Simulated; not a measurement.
in.yaml

```yaml
crystal:
  periodic: [false, false, false]
  atoms:
    - {symbol: S, position_ang: [0.000000, -0.083428, 0.000000]}
    - {symbol: H, position_ang: [0.000000, 1.327023, -1.468214]}
    - {symbol: H, position_ang: [0.000000, 1.327018, 1.468218]}
basis:
  gaussian: {orbitals: "6-31G*"}
correlation: {method: fic_mrcisd_q, electrons: all, active_space: {window: {electrons: 2, orbitals: 2}, states: [{multiplicity: 1, weights: [1, 1]}], root: 2}}
```

```sh
$ dft run in.yaml --threads 1 --pin off --events-out ev --progress --plain --max-ram 2393MiB
```

Problem. One thing in this input was set wrong on purpose, beside settings that are merely unusual. What is the gravest fault, and what does the program do?

Solution. Root beyond the states. How the run ends: refused.
```
Error: the active space averages no state 2, counted from zero
```

The calculation behind this (3 atoms in its input) lasted 0.03 s of wall time on one thread of Arm Neoverse V1. The host was shared with other jobs. The program was a development build.
